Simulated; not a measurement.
# BH₂− (triplet): trial inputs and their diagnosis at distance B1–H2 = 1.098 Å

2 inputs are run for BH₂− (triplet) as typed; the log has to tell whether the result can be used and what must change.

Program: an electronic-structure code, Gaussian basis. Level of theory: the settings change from run to run. These are calculated values, not measurements.

16 further runs of the same task are left out: 3 for a known fault of the program, 13 that didn't finish.

**1. The system**

The geometry derives from a PBE0/def2-TZVPD stationary point (not a proven minimum). One bond is set to the value named and the two fragments are kept rigid.

3 atoms, charge -1, spin multiplicity 3.

Atoms are counted from 1 here; the program's logs count them from 0.

Bond lengths: B1–H2 1.098 Å, B1–H3 1.209 Å. Angles: H2–B1–H3 128.9°.

**2. Try 1**

Input file in.yaml:

```yaml
crystal:
  periodic: [false, false, false]
  atoms:
    - {symbol: B, position_ang: [0.000000, -0.078131, -0.007879]}
    - {symbol: H, position_ang: [0.000000, 0.395065, -0.998682]}
    - {symbol: H, position_ang: [0.000000, 0.442953, 1.083194]}
basis:
  gaussian: {orbitals: 6-31G}
total_charge: -1
magnetization: {spin_polarized: false, initial_magnetization: 2}
correlation: {method: fic_mrcisd_q, electrons: valence, diis_vectors: 4}
scf: {omitted_lower_state_checks: [cluster_reference]}
output: {forces: true}
```

The run is started by

```sh
$ dft run in.yaml --threads 1 --pin off --events-out ev --progress --plain --max-ram 2393MiB
```

The log of the run:

```text
Error: "diis_vectors" apply only to coupled cluster; leave them out
```

It took 0.03 s on 1 thread of Arm Neoverse V2, shared host.

**Diagnosis.** The run was refused. It says: «"diis_vectors" apply only to coupled cluster».

**3. Try 2**

Input file in.yaml:

```yaml
crystal:
  periodic: [false, false, false]
  atoms:
    - {symbol: B, position_ang: [0.000000, -0.078131, -0.007879]}
    - {symbol: H, position_ang: [0.000000, 0.395065, -0.998682]}
    - {symbol: H, position_ang: [0.000000, 0.442953, 1.083194]}
basis:
  gaussian: {orbitals: "6-31++G**"}
total_charge: -1
magnetization: {spin_polarized: false, initial_magnetization: 2}
correlation: {method: sc_nevpt2, electrons: valence}
```

Same command.

The log of the run:

```text
Error: this correlation method needs an active space: name one as the reference
```

Wall time 0.03 s (1 thread of Arm Neoverse V2, shared host).

**Diagnosis.** The run was refused. This method needs an active space and has none. To mend it, add an active_space block.

**4. How the runs ended**

```tsv
try	level	ended	cause	time
1	'fic_mrcisd_q'/6-31G	refused	"diis_vectors" apply only to coupled cluster	0.03 s
2	'sc_nevpt2'/6-31++G**	refused	this method needs an active space and has none	0.03 s
```

2 refused.
